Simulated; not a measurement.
One start relaxed at several levels (unnamed code in def2-TZVP; the program runs unrestricted): [BCl3]+, multiplicity 4.

```xyz
4

B      0.0011     0.0024    -0.0250
Cl     1.6804    -0.2646    -0.3910
Cl    -0.6416    -0.6502     1.4582
Cl    -1.0398     0.9125    -1.0422
```
Charge +1, spin multiplicity 4.

Bonds are judged by distance (1.2 times the sum of covalent radii, 1.32 for bridging hydrogen, 1.5 where pieces are held stiffly; atoms across a flat four-ring of two O, N, S or halogen bridges, and doubly bridged s-block atoms, are not joined).

The multiplicity alone is fixed; the levels may sit in different spatial states.

```json
[
 {"level": "PBE", "first stationary point": "minimum", "lowering from it (kcal/mol)": "0.0", "final structure": "same bonds, pyramidal, angles summing to 300°", "point group": "Cs", "B–Cl bonds (Å)": "1.843 to 1.903", "lowest mode (cm⁻¹)": "158", "rough cost (core-s, shared machine)": "200"},
 {"level": "r2SCAN", "first stationary point": "minimum", "lowering from it (kcal/mol)": "0.0", "final structure": "same bonds, pyramidal, angles summing to 299°", "point group": "Cs", "B–Cl bonds (Å)": "1.840 to 1.896", "lowest mode (cm⁻¹)": "186", "rough cost (core-s, shared machine)": "500"},
 {"level": "B3LYP (VWN5)", "first stationary point": "minimum", "lowering from it (kcal/mol)": "0.0", "final structure": "same bonds, pyramidal, angles summing to 301°", "point group": "Cs", "B–Cl bonds (Å)": "1.846 to 1.896", "lowest mode (cm⁻¹)": "190", "rough cost (core-s, shared machine)": "300"},
 {"level": "PBE0", "first stationary point": "minimum", "lowering from it (kcal/mol)": "0.0", "final structure": "same bonds, pyramidal, angles summing to 298°", "point group": "Cs", "B–Cl bonds (Å)": "1.830 to 1.875", "lowest mode (cm⁻¹)": "204", "rough cost (core-s, shared machine)": "400"}
]
```

At the end point <S²> = 3.76.
PBE: At this level the state lies 105.4 kcal/mol above the end found at multiplicity 2.
r2SCAN: At this level the state lies 103.5 kcal/mol above the end found at multiplicity 2.
B3LYP (VWN5): At this level the state lies 106.0 kcal/mol above the end found at multiplicity 2.
PBE0: At this level the state lies 104.4 kcal/mol above the end found at multiplicity 2.
